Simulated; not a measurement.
Breaking the B1–F2 bond in BF (multiplicity 1 held). Energies count from the point at 1.265 Å.


Restricted levels (R-, RO-) in cc, def2 and unpolarised 6-31G sets keep to the state of the molecule at rest. Active spaces are followed from rest. Curves can end on different states.

Frozen-core correlation.

Run with an electronic-structure code (Gaussian basis) for Hartree–Fock, density functionals and correlated methods. Each number belongs to the level named beside it.

Energies in eV.

| R (Å) | R-MP2/cc-pVDZ | R-SCS-MP2/cc-pVDZ | CASSCF(10,8)/cc-pVDZ | FIC-MRCISD+Q on CASSCF(10,8)/cc-pVDZ |
|---|---|---|---|---|
| 1.012 | 3.50 | 3.50 | 3.52 | 3.53 |
| 1.138 | 0.73 | 0.74 | 0.74 | 0.76 |
| 1.265 | 0.00 | 0.00 | 0.00 | 0.00 |
| 1.391 | 0.18 | 0.17 | 0.17 | 0.15 |
| 1.518 | 0.76 | 0.75 | 0.74 | 0.70 |
| 1.708 | 1.88 | 1.86 | 1.86 | 1.78 |
| 1.897 | 3.03 | 3.00 | 3.01 | 2.87 |
| 2.214 | 4.73 | 4.66 | 4.69 | 4.44 |
| 2.530 | 6.06 | 5.96 | 5.96 | 5.53 |
| 2.909 | 7.24 | 7.12 | 6.84 | 6.36 |
| 3.415 | 8.29 | 8.12 | 7.28 | 6.83 |
| 4.048 | 8.94 | 8.70 | 7.40 | 6.96 |
| 5.060 | 8.94 | 8.54 | 7.43 | 6.99 |

Doubts at one or more of the structures used: a restricted determinant that unrestricted orbitals would lower (R-MP2/cc-pVDZ, R-SCS-MP2/cc-pVDZ).

The program is a first-principles code.
